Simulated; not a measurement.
Input (PBE0/6-31G*):

Input:
```yaml
crystal:
  periodic: [false, false, false]
  atoms:
    - {symbol: O, position_ang: [-0.00243054, 0.00011527, 0.11558805]}
    - {symbol: H, position_ang: [0.00282272, 0.82504889, -0.46332048]}
    - {symbol: H, position_ang: [0.01662162, -0.82597103, -0.46138388]}
basis:
  gaussian:
    orbitals: 6-31G*
hamiltonian:
  xc: {name: PBE0}
total_charge: 1
magnetization: {spin_polarized: true, initial_magnetization: 1}
```

Output:

```
Functional definition: PBE0
integrals: 0.00 GiB planned
189 factors; integrals over basis functions are off by at most 6.1e-4 eV
mean field: 0.05 GiB planned
mean field evaluation 1: about -2058.7962 eV, gradient 4.1e1 eV
mean field evaluation 2: about -2058.0888 eV, gradient 4.4e1 eV
mean field evaluation 4: about -2064.7895 eV, gradient 1.2e-1 eV
mean field evaluation 8: about -2064.7880 eV, gradient 1.6e-3 eV
mean field -2064.78799610 eV, -75.8795592931 hartree, gradient 1.0e-5 eV, S^2 0.752928; 0 other end points of the search recorded, 0 dependent functions left out
reference -2064.78800461 eV, -75.8795596060 hartree; 5, 4 occupied and 14, 15 virtual orbitals, 189 factors
Total energy: -2064.78800461 eV, -75.8795596060 hartree
```
